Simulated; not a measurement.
Basis-set extrapolation for `COC(O)(O)S` (PBE0-D4/def2-TZVP geometry, frozen core, the Gaussian-basis code of the program). Multiplicity 1, RHF reference.

|  | def2-TZVPP | def2-QZVPP |
| --- | --- | --- |
| HF | -701.478976 | -701.504199 |
| MP2 correlation | -1.232938 | -1.329511 |
| CCSD(T) correlation | -1.320116 | not run |

Energies in hartree. Use E(X) = E(∞) + A·exp(−7.88·√X) for Hartree–Fock and E(X) = E(∞) + B·X^(−2.97) for correlation, with X = 3 and 4, and add CCSD(T) minus MP2 of the smaller set to the MP2 limit.

Task: What is the CCSD(T) energy at the basis-set limit?

Result: HF limit: -701.504199 + (-0.025223) × 0.13774 = -701.50767. MP2 limit: -1.329511 + (-0.096573) × 0.74074 = -1.40105. Higher-order term: -1.320116 − (-1.232938) = -0.08718. Total: -702.99590 hartree, 516.7 kJ/mol below CCSD(T)/def2-TZVPP.

Wall times of runs on this molecule (12 atoms): PBE0-D4/def2-TZVPP single point, 4.8 s; PBE0-D4/def2-TZVP vibrational analysis, 5.1 min. They ran on 4 threads of Intel Xeon at 2.8 GHz. The hosts were shared with other jobs. The program was a development build.
